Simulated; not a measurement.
# C3H7NO: ranking of conformers in Python

Wanted for C3H7NO: a ranking of conformers.

All numbers are computed with the Python package of the program. Level of theory: Hartree-Fock/cc-pVDZ.

**1. The system**

The script builds its own geometries from the SMILES C=C(N)OC.

No structure file is read: the coordinates are typed or built in the script.

**2. The code**

The input, c3h7no.py:

```python
# -*- coding: utf-8 -*-
"""Rank force-field conformers of C3H7NO by single points."""

import dft as az
from rdkit import Chem
from rdkit.Chem import AllChem


def main():
    rd = Chem.AddHs(Chem.MolFromSmiles("C=C(N)OC"))
    ids = list(AllChem.EmbedMultipleConfs(rd, numConfs=20, randomSeed=97, pruneRmsThresh=0.4))
    field = [energy for _, energy in AllChem.MMFFOptimizeMoleculeConfs(rd)]
    distinct = {round(e, 2): i for i, e in zip(ids, field)}
    chosen = sorted(distinct.items())[:3]
    found = []
    for force_field, index in chosen:
        mol = az.Crystal.molecule()
        for atom, xyz in zip(rd.GetAtoms(), rd.GetConformer(index).GetPositions()):
            mol = mol.atom(atom.GetSymbol(), xyz.round(5).tolist())
        setup = mol.calculation()
        setup = setup.basis(gaussian="cc-pVDZ")
        setup = setup.functional("hf")
        found.append(setup.run(threads=1, pin="off").report["free_energy_ev"])
    print("conformer   MMFF (kcal/mol)   this level (kcal/mol)")
    for (force_field, index), e in zip(chosen, found):
        print(f"{index:9d} {force_field - chosen[0][0]:17.2f} {23.060548 * (e - min(found)):17.3f}")


if __name__ == "__main__":
    main()
```

**3. The calls as engine input**

The engine receives this input (first run):

```yaml
crystal:
  periodic: [false, false, false]
  atoms:
    - { symbol: C, position_ang: [-1.03494, -0.85428, 0.28921] }
    - { symbol: C, position_ang: [-0.51465, 0.36902, 0.12049] }
    - { symbol: "N", position_ang: [-1.28958, 1.49394, 0.19561] }
    - { symbol: O, position_ang: [0.79783, 0.64948, -0.15522] }
    - { symbol: C, position_ang: [1.72294, -0.42952, -0.19283] }
    - { symbol: H, position_ang: [-0.44893, -1.76182, 0.23017] }
    - { symbol: H, position_ang: [-2.08903, -0.98047, 0.51279] }
    - { symbol: H, position_ang: [-0.8494, 2.25825, -0.30951] }
    - { symbol: H, position_ang: [-2.25379, 1.34251, -0.07996] }
    - { symbol: H, position_ang: [2.71515, -0.01467, -0.39416] }
    - { symbol: H, position_ang: [1.4802, -1.12596, -1.00199] }
    - { symbol: H, position_ang: [1.76421, -0.94647, 0.77152] }
basis:
  gaussian:
    orbitals: cc-pVDZ
hamiltonian:
  xc: hf
```

**4. Launch**

Command:

```console
$ python c3h7no.py
```

Output:

```text
conformer   MMFF (kcal/mol)   this level (kcal/mol)
        2              0.00             0.000
        1              0.65             3.605
```

It took 1.9 s on 1 thread of Arm Neoverse V2, shared host; peak memory 0.3 GiB.

**5. Inputs of later runs**

The engine's inputs for the other runs:

Run 2, against run 1:

```diff
@@ -4,12 +4,12 @@
-    - { symbol: C, position_ang: [-1.03494, -0.85428, 0.28921] }
-    - { symbol: C, position_ang: [-0.51465, 0.36902, 0.12049] }
-    - { symbol: "N", position_ang: [-1.28958, 1.49394, 0.19561] }
-    - { symbol: O, position_ang: [0.79783, 0.64948, -0.15522] }
-    - { symbol: C, position_ang: [1.72294, -0.42952, -0.19283] }
-    - { symbol: H, position_ang: [-0.44893, -1.76182, 0.23017] }
-    - { symbol: H, position_ang: [-2.08903, -0.98047, 0.51279] }
-    - { symbol: H, position_ang: [-0.8494, 2.25825, -0.30951] }
-    - { symbol: H, position_ang: [-2.25379, 1.34251, -0.07996] }
-    - { symbol: H, position_ang: [2.71515, -0.01467, -0.39416] }
-    - { symbol: H, position_ang: [1.4802, -1.12596, -1.00199] }
-    - { symbol: H, position_ang: [1.76421, -0.94647, 0.77152] }
+    - { symbol: C, position_ang: [1.16831, -1.22384, -0.55114] }
+    - { symbol: C, position_ang: [0.4962, -0.28733, 0.12094] }
+    - { symbol: "N", position_ang: [1.05742, 0.86964, 0.58811] }
+    - { symbol: O, position_ang: [-0.81904, -0.5231, 0.45276] }
+    - { symbol: C, position_ang: [-1.68555, 0.43425, -0.15458] }
+    - { symbol: H, position_ang: [0.67371, -2.13783, -0.86154] }
+    - { symbol: H, position_ang: [2.21174, -1.10131, -0.81377] }
+    - { symbol: H, position_ang: [0.62875, 1.13892, 1.46998] }
+    - { symbol: H, position_ang: [2.06833, 0.8098, 0.66734] }
+    - { symbol: H, position_ang: [-2.71658, 0.11909, 0.03166] }
+    - { symbol: H, position_ang: [-1.53256, 0.47541, -1.23882] }
+    - { symbol: H, position_ang: [-1.55073, 1.42629, 0.28905] }
```

**6. The runs side by side**

One row for each of the 2 runs:

```csv
run,energy from run 1 (eV),SCF cycles,CPU time (s)
1,0.0000,12,0.71
2,0.1563,14,0.68
```

**7. Results**

```
        quantity     value
   runs compared         2
          lowest     run 1
next above it by  0.156 eV
```

What this shows: The structures are force-field minima, not relaxed at this level. Of those tried, run 1 is lowest; run 2 lies 0.156 eV above it. The conformers keep their force-field geometries.
